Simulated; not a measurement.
# Surface energy of the (10-10) face of hcp Y at several levels of theory

No measured value is used here.

| level (code) | value (J/m²) |
|---|---|
| LDA | 1.12 |
| PBE | (withheld) |
| PBEsol | 1.07 |
| r²SCAN | 1.03 |

Task: What belongs in the gaps?

Result: 
- PBE, value (J/m²): 0.97

Computed faces are unreconstructed. Each level is taken at its own relaxed cell. The program's density-functional and Hartree–Fock values are scalar-relativistic unless marked +SOC, with PAW data made under PBE.
